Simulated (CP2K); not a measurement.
**CH4 (SMILES C): AM1**

What is the vertical singlet–triplet gap of CH4 at AM1? 

The results are computed with CP2K 2026.2.

8 further runs of the same task are left out: 5 that didn't finish, 3 set aside as unsound or not needed.

### Step 1. The molecule

The species is CH4 (5 atoms), meant as a singlet with charge 0. SMILES: `C`. The shape is that of a PBE0-D4/def2-TZVP optimisation.

Bond lengths: C1–H2 1.090 Å, C1–H3 1.090 Å, C1–H4 1.090 Å, C1–H5 1.090 Å. Angles: H2–C1–H3 109.5°, H2–C1–H4 109.5°, H2–C1–H5 109.5°, H3–C1–H4 109.5°, H3–C1–H5 109.5°, H4–C1–H5 109.5°.

### Step 2. A single-point energy at AM1

molecule.xyz

```xyz
5

C      0.000000     0.000000     0.000000
H      0.159000    -0.243200     1.050200
H     -1.006700     0.395200    -0.132900
H      0.119700    -0.899500    -0.603300
H      0.728100     0.747400    -0.313900
```

run.inp

```
&GLOBAL
  PROJECT_NAME run
  RUN_TYPE ENERGY
  PRINT_LEVEL MEDIUM
&END GLOBAL

&FORCE_EVAL
  METHOD QUICKSTEP
  &DFT
    &QS
      METHOD AM1
      EPS_DEFAULT 1.0E-10
      &SE
        &COULOMB
          CUTOFF [angstrom] 50
          RC_RANGE [angstrom] 0
        &END COULOMB
        &EXCHANGE
          CUTOFF [angstrom] 50
          RC_RANGE [angstrom] 0
        &END EXCHANGE
      &END SE
    &END QS
    &POISSON
      PERIODIC NONE
      POISSON_SOLVER ANALYTIC
    &END POISSON
    &SCF
      SCF_GUESS ATOMIC
      EPS_SCF 1.0E-06
      MAX_SCF 100
      ADDED_MOS 2
      &DIAGONALIZATION
        ALGORITHM STANDARD
      &END DIAGONALIZATION
      &MIXING
        METHOD DIRECT_P_MIXING
        ALPHA 0.4
      &END MIXING
    &END SCF
    &PRINT
      &MOMENTS
        PERIODIC F
        REFERENCE COM
        MAX_MOMENT 1
      &END MOMENTS
      &MO ON
        ENERGIES T
        OCCUPATION_NUMBERS T
        NDIGITS 6
        &EACH
          QS_SCF 0
        &END EACH
        ADD_LAST NUMERIC
      &END MO
      &HIRSHFELD OFF
      &END HIRSHFELD
    &END PRINT
  &END DFT
  &SUBSYS
    &CELL
      ABC 13.7 13.6 13.7
      PERIODIC NONE
    &END CELL
    &TOPOLOGY
      COORD_FILE_NAME molecule.xyz
      COORD_FILE_FORMAT XYZ
      &CENTER_COORDINATES
      &END CENTER_COORDINATES
    &END TOPOLOGY
  &END SUBSYS
&END FORCE_EVAL
```

Launch:

```sh
$ OMP_NUM_THREADS=1 cp2k.psmp run.inp > run.out
```

Log:

```text
CP2K| version string:                                       CP2K version 2026.2
[...]
 GLOBAL| Method name                                                        CP2K
[...]
 GLOBAL| Run type                                                         ENERGY
[...]
                             - Atoms:                                          5
[...]
                             - Spherical basis functions:                      8
[...]
 Number of electrons:                                                          8
[...]
     1 P_Mix/Diag. 0.40E+00    0.0     0.83456335        -4.2684593693 -4.27E+00
[...]
    12 DIIS/Diag.  0.67E-08    0.0     0.00000001        -6.7321951958 -7.03E-10
  *** SCF run converged in    12 steps ***
  Core-core repulsion energy [eV]:                            203.30986471765596
  Core Hamiltonian energy [eV]:                              -269.46017885045057
  Two-electron integral energy [eV]:                         -234.08406707242378
  Electronic energy [eV]:                                    -386.50221238666245
  Total energy [eV]:                                         -183.19234766900649
  Atomic reference energy [eV]:                               182.84941870662820
  Heat of formation [kcal/mol]:                                -7.90813036642825
[...]
 SE_DIPOLE| Moment [Debye]         -0.00001898       0.00001207      -0.00001934
 SE_DIPOLE| Derivative [a.u.]       0.00000000       0.00000000       0.00000000
 ENERGY| Total FORCE_EVAL ( QS ) energy [hartree]             -6.732195195756949
[...]
```

It took 0.2 s on 1 thread of Arm Neoverse V1, shared host.

### Step 3. The triplet

molecule.xyz is that of step 2.

job.inp

```
&GLOBAL
  PROJECT_NAME job
  RUN_TYPE ENERGY
  PRINT_LEVEL MEDIUM
&END GLOBAL

&FORCE_EVAL
  METHOD QS
  &DFT
    MULTIPLICITY 3
    UKS T
    &QS
      METHOD AM1
      EPS_DEFAULT 1.0E-10
      &SE
        &COULOMB
          CUTOFF [angstrom] 50
          RC_RANGE [angstrom] 0
        &END COULOMB
        &EXCHANGE
          CUTOFF [angstrom] 50
          RC_RANGE [angstrom] 0
        &END EXCHANGE
      &END SE
    &END QS
    &POISSON
      PERIODIC NONE
      POISSON_SOLVER ANALYTIC
    &END POISSON
    &SCF
      SCF_GUESS ATOMIC
      EPS_SCF 1.0E-06
      MAX_SCF 40
      &OT
        MINIMIZER CG
        PRECONDITIONER FULL_SINGLE_INVERSE
      &END OT
      &OUTER_SCF
        EPS_SCF 1.0E-06
        MAX_SCF 10
      &END OUTER_SCF
    &END SCF
    &PRINT
      &MOMENTS
        PERIODIC F
        REFERENCE COM
        MAX_MOMENT 1
      &END MOMENTS
      &MO_CUBES
        NLUMO 3
        NHOMO -1
        WRITE_CUBE F
      &END MO_CUBES
      &HIRSHFELD OFF
      &END HIRSHFELD
    &END PRINT
  &END DFT
  &SUBSYS
    &CELL
      ABC 13.7 13.6 13.7
      PERIODIC NONE
    &END CELL
    &TOPOLOGY
      COORD_FILE_NAME molecule.xyz
      COORD_FILE_FORMAT XYZ
      &CENTER_COORDINATES
      &END CENTER_COORDINATES
    &END TOPOLOGY
  &END SUBSYS
&END FORCE_EVAL
```

Launch:

```sh
$ OMP_NUM_THREADS=1 cp2k.psmp -i job.inp -o job.out
```

Log:

```text
CP2K| version string:                                       CP2K version 2026.2
[...]
 GLOBAL| Method name                                                        CP2K
[...]
 GLOBAL| Run type                                                         ENERGY
[...]
                             - Atoms:                                          5
[...]
                             - Spherical basis functions:                      8
[...]
 Number of electrons:                                                          5
[...]
     1 OT CG       0.80E-01    0.0     0.33834907        -4.9850060701 -4.99E+00
[...]
     1 OT CG       0.80E-01    0.0     0.00000080        -6.4563536749 -1.42E-11
  *** SCF run converged in     1 steps ***
  Core-core repulsion energy [eV]:                            203.30986471765596
  Core Hamiltonian energy [eV]:                              -259.75885490577235
  Two-electron integral energy [eV]:                         -238.47465594534691
  Electronic energy [eV]:                                    -378.99618287844578
  Total energy [eV]:                                         -175.68631816078982
  Atomic reference energy [eV]:                               182.84941870662820
  Heat of formation [kcal/mol]:                               165.18503584958691
[...]
 SE_DIPOLE| Moment [Debye]          0.17374653      -0.26602513       1.14819027
 SE_DIPOLE| Derivative [a.u.]       0.00000000       0.00000000       0.00000000
 *** WARNING in qs_scf_post_se.F:140 :: Printing of MO cube files not ***
 *** implemented for Semi-Empirical method.                           ***
 ENERGY| Total FORCE_EVAL ( QS ) energy [hartree]             -6.456353674877879
[...]
```

Run time: 0.9 s. Hardware: 1 thread of Arm Neoverse V1, shared host.

### Step 4. Results

At AM1:

| quantity | value |
| --- | --- |
| singlet: total energy | -6.73220 Eh |
| singlet: dipole moment | 0.00 D |
| singlet: HOMO energy | -13.42 eV |
| singlet: LUMO energy | 4.75 eV |
| singlet: HOMO–LUMO gap | 18.17 eV |
| singlet: heat of formation | -7.9 kcal/mol |
| triplet: total energy | -6.45635 Eh |
| triplet: dipole moment | 1.19 D |
| triplet: heat of formation | 165.2 kcal/mol |
| vertical energy of the triplet above the singlet | 7.506 eV |

**Reading.** At this shape the triplet lies 7.51 eV (173 kcal/mol) above the singlet.
